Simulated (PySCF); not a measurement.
**Oscillator strengths, rates and cross-sections**

Compound: C₂H₂Cl₂F₂.
Z-matrix (Å and degrees, PBE0-D3(BJ)/def2-SVP geometry), rows numbered from 1:
```
F 
C   1  1.3393
F   2  1.3314  1  107.76
Cl  2  1.7731  1  108.69  3   117.92
C   2  1.5170  1  107.87  3  -120.02
Cl  5  1.7628  2  112.75  1   177.37
H   5  1.0970  2  108.86  1   -60.96
H   5  1.0993  2  107.22  1    57.44
```

Computed, not measured: PySCF, TDDFT PBE0/def2-SVPD, vertical, gas phase, core orbitals frozen in the response.

Computed singlets with f of 0.002 or more:

```csv
state,E (eV),f
S2,7.46,0.0028
S4,7.84,0.0077
S6,8.28,0.024
S7,8.52,0.023
S8,8.61,0.0025
S9,8.67,0.037
```

Question: Give A, τ, |μ| and ∫σ dE for each state.

Answer: A / s⁻¹ = 0.6670 f (ν̃ / cm⁻¹)² and τ = 1/A in vacuum; |μ| follows from f = (2/3) ΔE |μ|² (atomic units, 1 au = 2.5417 D); ∫σ dE = 109.76 f Mb·eV.

```tsv
state	A (s⁻¹)	τ	|μ| (D)	∫σ dE (Mb·eV)
S2	6.8×10⁶	150 ns	0.31	0.31
S4	2.1×10⁷	49 ns	0.51	0.85
S6	7.3×10⁷	14 ns	0.88	2.7
S7	7.1×10⁷	14 ns	0.84	2.5
S8	8.0×10⁶	120 ns	0.28	0.27
S9	1.2×10⁸	8.3 ns	1.06	4.1
```

The rates are for emission to S0 at the absorption energy, with no other channel.

Question: What is the integrated cross-section of all computed states together?

Answer: Σf = 0.101 over S1 to S10, so 109.76 × Σf ≈ 11 Mb·eV.

Question: How much energy does a mole of photons resonant with S9 carry?

Answer: 8.667 eV × 96.485 = 836 kJ/mol (200 kcal/mol).

Question: Which computed singlets stay under f = 0.002?

Answer: S1 (7.34 eV, f 0.0012), S3 (7.79 eV, f 0.0004), S5 (8.17 eV, f 0.0009) and S10 (8.74 eV, f 0.0010).

All these states lie below the vertical ionisation energy of 11.43 eV (ΔSCF).

One conformer stands for the species.

Cost: the TDDFT PBE0/def2-SVPD run behind this (8 atoms in its input) took 86 s on one thread of Arm Neoverse V2, with a peak memory of 0.75 GiB. The host was shared with other jobs.
